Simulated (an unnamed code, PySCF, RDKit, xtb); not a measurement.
# Solving [C2H2F3]+, step by step, part 2 of 2

Task: start from the formula [C2H2F3]+ (charge +1), draw up candidate structures, narrow them down in stages, and characterise the one that lies lowest at 298.15 K.

xtb, the unnamed code and PySCF; isolated molecules. The steps go on from the part before.

**14. Density, orbitals and dipole (PBE0/def2-TZVPD)**

File input.yaml:

```yaml
crystal:
  periodic: [false, false, false]
  atoms:
    - {symbol: C, position_ang: [-0.320888, -0.342694, -1.182913]}
    - {symbol: C, position_ang: [-0.029419, -0.830392, 0.185832]}
    - {symbol: F, position_ang: [0.905449, -1.611702, 0.428809]}
    - {symbol: F, position_ang: [0.539705, -0.853321, -2.062706]}
    - {symbol: F, position_ang: [-0.719358, -0.472047, 1.163005]}
    - {symbol: H, position_ang: [-1.381945, -0.613387, -1.398880]}
    - {symbol: H, position_ang: [-0.292475, 0.772152, -1.137208]}
basis:
  gaussian: {orbitals: def2-TZVPD}
total_charge: 1
hamiltonian: {xc: {name: PBE0}}
output: {forces: true, orbitals: {seedname: orbitals}}
```

Command:

```
dft run input.yaml --threads 1 --pin off --max-ram 2610MiB --events-out events.jsonl --progress --plain --runs-dir runs
```

What it wrote, shortened:

```text
Warning: RAYON_NUM_THREADS=1 ignored (pool sized by the plan → 1); use --threads N
Functional definition: PBE0
  name "PBE0"
[...]
1041 factors; their error is unknown
[...]
mean field -10241.21214604 eV, -376.3576046240 hartree, gradient 3.7e-5 eV, S^2 0.000000; 0 other end points of the search recorded, 0 dependent functions left out
[...]
reference -10241.21217996 eV, -376.3576058707 hartree; 20, 20 occupied and 192, 192 virtual orbitals, 1041 factors
[...]
Atom 2 at     0.905449    -1.611702     0.428809 Å, force    -0.286519     0.229735    -0.023363 eV/Å
Atom 3 at     0.539705    -0.853321    -2.062706 Å, force    -0.122373     0.075337     0.111700 eV/Å
Atom 4 at    -0.719358    -0.472047     1.163005 Å, force     0.222951    -0.121615    -0.286449 eV/Å
Atom 5 at    -1.381945    -0.613387    -1.398880 Å, force     0.283578     0.037199     0.020013 eV/Å
Atom 6 at    -0.292475     0.772152    -1.137208 Å, force     0.032870    -0.282445    -0.040574 eV/Å
Dipole moment:    -0.415154     0.293827     0.172736 e Å
```

It took 15 s on 1 thread of Arm Neoverse N1, shared host.

**15. Frequencies after a tight-binding relaxation (GFN2-xTB)**

File start.xyz:

```xyz
7
c839
C     -0.320888    -0.342694    -1.182913
C     -0.029419    -0.830392     0.185832
F      0.905449    -1.611702     0.428809
F      0.539705    -0.853321    -2.062706
F     -0.719358    -0.472047     1.163005
H     -1.381945    -0.613387    -1.398880
H     -0.292475     0.772152    -1.137208
```

Command:

```
xtb start.xyz --gfn 2 --ohess tight --chrg 1
```

What it wrote, shortened:

```text
[...]
         ::                     SUMMARY                     ::
         :::::::::::::::::::::::::::::::::::::::::::::::::::::
         :: total energy             -18.910444895951 Eh    ::
         :: gradient norm              0.000341731039 Eh/a0 ::
         :: HOMO-LUMO gap              2.547359308819 eV    ::
         ::.................................................::
         :: SCC energy               -19.012679324821 Eh    ::
         :: -> isotropic ES            0.172843121066 Eh    ::
         :: -> anisotropic ES          0.004247386257 Eh    ::
         :: -> anisotropic XC         -0.012323801743 Eh    ::
         :: -> dispersion             -0.001950729883 Eh    ::
         :: repulsion energy           0.102234428870 Eh    ::
         :: add. restraining           0.000000000000 Eh    ::
         :: total charge               1.000000000000 e     ::
         :::::::::::::::::::::::::::::::::::::::::::::::::::::
[...]
          | TOTAL ENERGY              -18.910444895951 Eh   |
          | TOTAL ENTHALPY            -18.867519591529 Eh   |
          | TOTAL FREE ENERGY         -18.901829650629 Eh   |
          | GRADIENT NORM               0.000341748844 Eh/α |
[...]
```

**16. Electronic excitations (TD-B3LYP/def2-SVPD)**

An in-house driver calls PySCF's response routines at TD-B3LYP/def2-SVPD; it has no typed input.

What it wrote:

```text
coarse grid: 6672 points
cycle   1  E = -376.0995718304  dE =  1.291e+00  |g| = 8.479e-01  |ddm| = 3.133e+00
cycle   2  E = -375.7580448381  dE =  3.415e-01  |g| = 1.643e+00  |ddm| = 2.024e+00
cycle   3  E = -376.2453931452  dE = -4.873e-01  |g| = 1.538e-01  |ddm| = 1.346e+00
cycle   4  E = -376.2481096359  dE = -2.716e-03  |g| = 9.279e-02  |ddm| = 1.897e-01
cycle   5  E = -376.2494020004  dE = -1.292e-03  |g| = 2.556e-02  |ddm| = 7.132e-02
cycle   6  E = -376.2494983034  dE = -9.630e-05  |g| = 6.736e-03  |ddm| = 1.992e-02
cycle   7  E = -376.2495051121  dE = -6.809e-06  |g| = 2.606e-03  |ddm| = 5.773e-03
final grid: 67976 points
cycle   8  E = -376.2963466033  dE = -1.733e-05  |g| = 6.446e-03  |ddm| = 3.183e-02
cycle   9  E = -376.2963357754  dE =  1.083e-05  |g| = 1.047e-02  |ddm| = 1.162e-02
cycle  10  E = -376.2963534594  dE = -1.768e-05  |g| = 7.460e-04  |ddm| = 6.987e-03
cycle  11  E = -376.2963535523  dE = -9.289e-08  |g| = 2.077e-04  |ddm| = 6.812e-04
cycle  12  E = -376.2963535585  dE = -6.217e-09  |g| = 7.893e-05  |ddm| = 2.019e-04
cycle  13  E = -376.2963535596  dE = -1.125e-09  |g| = 1.504e-05  |ddm| = 7.867e-05
cycle  14  E = -376.2963535597  dE = -3.979e-11  |g| = 5.623e-06  |ddm| = 1.951e-05
converged SCF energy = -376.2963535597

Static polarisability (au): isotropic 25.564, principal 19.760 26.596 30.336

Singlet excitations
state   eV       nm        f      main configurations
  1   5.4756    226.4   0.06049   H->L 0.99
  2   5.6032    221.3   0.00506   H-1->L 0.99
  3   8.1396    152.3   0.00197   H-2->L 0.93
  4   8.4565    146.6   0.00022   H-3->L 0.90
  5   9.3596    132.5   0.12230   H-4->L 0.97
  6   9.3956    132.0   0.00259   H-5->L 0.86, H-3->L 0.08
  7   9.8401    126.0   0.00669   H->L+1 0.74, H->L+2 0.24
  8  10.2044    121.5   0.05836   H-6->L 0.65, H-1->L+1 0.20, H-1->L+2 0.11

Triplet excitations (Tamm-Dancoff, eV): 4.6974 5.0764 7.7745
```

The roots found:

```csv
excited state,energy (eV),strength
1,5.476,0.0605
2,5.603,0.0051
3,8.140,0.0020
4,8.457,0.0002
5,9.360,0.1223
6,9.396,0.0026
7,9.840,0.0067
8,10.204,0.0584
```

**17. NMR shieldings (GIAO PBE0/pcSseg-1)**

An in-house driver calls PySCF's response routines at GIAO PBE0/pcSseg-1; it has no typed input.

What it wrote:

```text
coarse grid: 6672 points
cycle   1  E = -375.9611755594  dE =  1.331e+00  |g| = 8.685e-01  |ddm| = 2.232e+00
cycle   2  E = -375.7308264733  dE =  2.303e-01  |g| = 1.497e+00  |ddm| = 1.294e+00
cycle   3  E = -376.1089806043  dE = -3.782e-01  |g| = 1.075e-01  |ddm| = 8.077e-01
cycle   4  E = -376.1102436657  dE = -1.263e-03  |g| = 5.439e-02  |ddm| = 8.523e-02
cycle   5  E = -376.1106228947  dE = -3.792e-04  |g| = 2.368e-02  |ddm| = 3.684e-02
cycle   6  E = -376.1107026536  dE = -7.976e-05  |g| = 3.717e-03  |ddm| = 1.145e-02
cycle   7  E = -376.1107048297  dE = -2.176e-06  |g| = 1.579e-03  |ddm| = 2.675e-03
final grid: 67976 points
cycle   8  E = -376.1563990420  dE = -2.114e-05  |g| = 5.494e-03  |ddm| = 1.193e-02
cycle   9  E = -376.1563949997  dE =  4.042e-06  |g| = 7.673e-03  |ddm| = 6.506e-03
cycle  10  E = -376.1564044694  dE = -9.470e-06  |g| = 6.673e-04  |ddm| = 3.672e-03
cycle  11  E = -376.1564045373  dE = -6.787e-08  |g| = 1.696e-04  |ddm| = 4.210e-04
cycle  12  E = -376.1564045408  dE = -3.543e-09  |g| = 8.654e-05  |ddm| = 1.108e-04
cycle  13  E = -376.1564045420  dE = -1.141e-09  |g| = 1.527e-05  |ddm| = 4.769e-05
cycle  14  E = -376.1564045420  dE = -3.672e-11  |g| = 5.219e-06  |ddm| = 1.164e-05
converged SCF energy = -376.1564045420

GIAO shielding tensors (ppm)
atom      isotropic    diamagn.    paramagn.     s11        s22        s33       span
  0 C      101.382     245.986    -144.604     75.734     89.350    139.062     63.328
  1 C      -36.770     252.722    -289.491   -158.009     -7.982     55.683    213.692
  2 F       27.337     466.660    -439.324   -283.872     40.292    325.590    609.463
  3 F      422.857     464.304     -41.448    375.515    426.458    466.597     91.082
  4 F       61.933     468.580    -406.647   -201.063     71.820    315.041    516.103
  5 H       24.401      23.758       0.643     20.918     24.010     28.274      7.355
  6 H       24.401      25.655      -1.255     20.918     24.010     28.274      7.355
```

Isotropic shieldings, averaged over atoms that the bond graph makes equivalent (absolute, not shifts):

```csv
atoms,shielding (ppm)
C1,101.4
C2,-36.8
"F3, F5",44.6
F4,422.9
"H6, H7",24.40
```

**18. One electron fewer at the same geometry (PBE0/def2-TZVPD)**

File input.yaml:

```yaml
crystal:
  periodic: [false, false, false]
  atoms:
    - symbol: C
      position_ang: [-0.320888, -0.342694, -1.182913]
    - symbol: C
      position_ang: [-0.029419, -0.830392, 0.185832]
    - symbol: F
      position_ang: [0.905449, -1.611702, 0.428809]
    - symbol: F
      position_ang: [0.539705, -0.853321, -2.062706]
    - symbol: F
      position_ang: [-0.719358, -0.472047, 1.163005]
    - symbol: H
      position_ang: [-1.381945, -0.613387, -1.398880]
    - symbol: H
      position_ang: [-0.292475, 0.772152, -1.137208]
basis:
  gaussian:
    orbitals: def2-TZVPD
total_charge: 2
magnetization:
  spin_polarized: true
  initial_magnetization: 1
hamiltonian:
  xc: pbe0
```

Command:

```
dft run input.yaml --threads 1 --pin off --max-ram 2610MiB --events-out events.jsonl --progress --plain --runs-dir runs
```

What it wrote, shortened:

```text
Warning: RAYON_NUM_THREADS=1 ignored (pool sized by the plan → 1); use --threads N
[... 2 set-up lines as earlier in the session ...]
[...]
1041 factors; their error is unknown
[...]
mean field -10221.25148097 eV, -375.6240637127 hartree, gradient 1.8e-5 eV, S^2 0.754813; 2 other end points of the search recorded, 0 dependent functions left out
reference -10221.25150821 eV, -375.6240647137 hartree; 20, 19 occupied and 192, 193 virtual orbitals, 1041 factors
Total energy: -10221.25150821 eV, -375.6240647137 hartree
```

Run time: 38 s. Hardware: 1 thread of Arm Neoverse N1, shared host.

Difference from the parent: 19.96 eV.

**19. One electron more at the same geometry (PBE0/def2-TZVPD)**

File input.yaml:

```yaml
crystal:
  periodic: [false, false, false]
  atoms:
    - {symbol: C, position_ang: [-0.320888, -0.342694, -1.182913]}
    - {symbol: C, position_ang: [-0.029419, -0.830392, 0.185832]}
    - {symbol: F, position_ang: [0.905449, -1.611702, 0.428809]}
    - {symbol: F, position_ang: [0.539705, -0.853321, -2.062706]}
    - {symbol: F, position_ang: [-0.719358, -0.472047, 1.163005]}
    - {symbol: H, position_ang: [-1.381945, -0.613387, -1.398880]}
    - {symbol: H, position_ang: [-0.292475, 0.772152, -1.137208]}
basis:
  gaussian:
    orbitals: def2-TZVPD
magnetization:
  spin_polarized: true
  initial_magnetization: 1
scf:
  lower_state_search: off
hamiltonian:
  xc: pbe0
```

Command:

```
dft run input.yaml --threads 1 --pin off --max-ram 2610MiB --events-out events.jsonl --progress --plain --runs-dir runs
```

What it wrote, shortened:

```text
Warning: RAYON_NUM_THREADS=1 ignored (pool sized by the plan → 1); use --threads N
[... 2 set-up lines as earlier in the session ...]
[...]
1041 factors; their error is unknown
[...]
mean field -10248.64027292 eV, -376.6305832520 hartree, gradient 3.3e-6 eV, S^2 0.755159; 0 other end points of the search recorded, 0 dependent functions left out
reference -10248.64031698 eV, -376.6305848713 hartree; 21, 20 occupied and 191, 192 virtual orbitals, 1041 factors
Total energy: -10248.64031698 eV, -376.6305848713 hartree
Checks for a lower state left out: stability, starts, cluster_reference, orbital_swaps, neighbouring_geometries, increment
```

Wall time 15 s (1 thread of Arm Neoverse N1, shared host).

Parent less the species with the added electron: 7.43 eV.

**20. The triplet at the same geometry (PBE0/def2-TZVPD)**

File input.yaml:

```yaml
basis:
  gaussian:
    orbitals: def2-TZVPD
crystal:
  periodic: [false, false, false]
  atoms:
    - symbol: C
      position_ang: [-0.320888, -0.342694, -1.182913]
    - symbol: C
      position_ang: [-0.029419, -0.830392, 0.185832]
    - symbol: F
      position_ang: [0.905449, -1.611702, 0.428809]
    - symbol: F
      position_ang: [0.539705, -0.853321, -2.062706]
    - symbol: F
      position_ang: [-0.719358, -0.472047, 1.163005]
    - symbol: H
      position_ang: [-1.381945, -0.613387, -1.398880]
    - symbol: H
      position_ang: [-0.292475, 0.772152, -1.137208]
total_charge: 1
magnetization:
  spin_polarized: true
  initial_magnetization: 2
hamiltonian:
  xc: pbe0
```

Command:

```
dft run input.yaml --threads 1 --pin off --max-ram 2610MiB --events-out events.jsonl --progress --plain --runs-dir runs
```

What it wrote, shortened:

```text
Warning: RAYON_NUM_THREADS=1 ignored (pool sized by the plan → 1); use --threads N
[... 2 set-up lines as earlier in the session ...]
[...]
1041 factors; their error is unknown
[...]
mean field -10235.48718491 eV, -376.1472161831 hartree, gradient 1.0e-5 eV, S^2 2.007638; 2 other end points of the search recorded, 0 dependent functions left out
reference -10235.48722226 eV, -376.1472175557 hartree; 21, 19 occupied and 191, 193 virtual orbitals, 1041 factors
Total energy: -10235.48722226 eV, -376.1472175557 hartree
```

Run time: 2.6 min. Hardware: 1 thread of Arm Neoverse N1, shared host; peak memory 0.72 GiB.

It lies 5.72 eV above the singlet.

**21. Stability of the closed-shell solution (PBE0/def2-SVP)**

File calc.py:

```python
from pyscf import gto, dft

molecule = gto.M(
    atom=[
    ('C', (-0.320888, -0.342694, -1.182913)),
    ('C', (-0.029419, -0.830392, 0.185832)),
    ('F', (0.905449, -1.611702, 0.428809)),
    ('F', (0.539705, -0.853321, -2.062706)),
    ('F', (-0.719358, -0.472047, 1.163005)),
    ('H', (-1.381945, -0.613387, -1.398880)),
    ('H', (-0.292475, 0.772152, -1.137208)),
],
    verbose=3,
    charge=1,
    basis='def2-svp',
    max_memory=1860,
)

mf = dft.RKS(molecule, xc='pbe0')
mf = mf.density_fit(auxbasis='def2-universal-jkfit')
mf.max_cycle = 100
mf.grids.level = 3
mf.kernel()
if not mf.converged:
    mf = mf.newton().run(mf.mo_coeff, mf.mo_occ)

etot = mf.e_tot
print('E(%s) = %.9f' % ('PBE0', etot))
mo_i, mo_e, stable_i, stable_e = mf.stability(internal=True, external=True, return_status=True)
print('stable: internal', stable_i, 'external', stable_e)
```

Command:

```
OMP_NUM_THREADS=1 python calc.py
```

What it wrote:

```text
converged SCF energy = -375.903624521988
E(PBE0) = -375.903624522
<class 'pyscf.df.df_jk.DFRKS'> wavefunction is stable in the internal stability analysis
<class 'pyscf.df.df_jk.DFRKS'> wavefunction is stable in the real -> complex stability analysis
<class 'pyscf.df.df_jk.DFRKS'> wavefunction is stable in the RHF/RKS -> UHF/UKS stability analysis
stable: internal True external True
```

**22. Summary of results**

This closing draws on all 2 parts.

| quantity | value |
| --- | --- |
| lowest structure found | FC[C+](F)F, singlet, Cs |
| next finalist | F[CH+]C(F)F, singlet, 20.3 kcal/mol higher in G |
| share at equilibrium, among the finalists | 100.0 % |
| funnel | 9 starts, 6 minima at GFN2-xTB, 7 screening runs, 1 rescued, 3 relaxed, 2 ranked |
| harmonic wavenumbers, lowest and highest (B3LYP-D3(BJ)/def2-SVP) | 128 and 2985 cm⁻¹ |
| rotational constants, same geometry | 0.348, 0.1296, 0.09618 cm⁻¹ |
| HOMO energy (PBE0/def2-TZVPD) | -17.02 eV |
| LUMO energy (PBE0/def2-TZVPD) | -10.05 eV |
| HOMO–LUMO gap (PBE0/def2-TZVPD) | 6.97 eV |
| lowest excitation (TD-B3LYP/def2-SVPD) | 5.48 eV (f = 0.060) |
| strongest of the states computed, same level | 9.36 eV (f = 0.122) |
| lowest triplet excitation, same level, Tamm-Dancoff | 4.70 eV |
| vertical ionisation energy | 19.96 eV |
| vertical recombination energy (electron added) | 7.43 eV |
| vertical triplet less singlet | +5.72 eV |

**Reading.** The search ends on `FC[C+](F)F`. Among the finalists first place is clear (20.3 kcal/mol); structures outside the list aren't covered. r2SCAN-D4/def2-SVP, B3LYP-D3(BJ)/def2-SVP, HF/def2-SVP and MP2/def2-SVP already put its bonding pattern lowest among the structures in one piece. Lowest found is not proven lowest: the search is finite, and each finalist counts with one conformer. Patterns outside the rules of the enumeration were met only by chance.
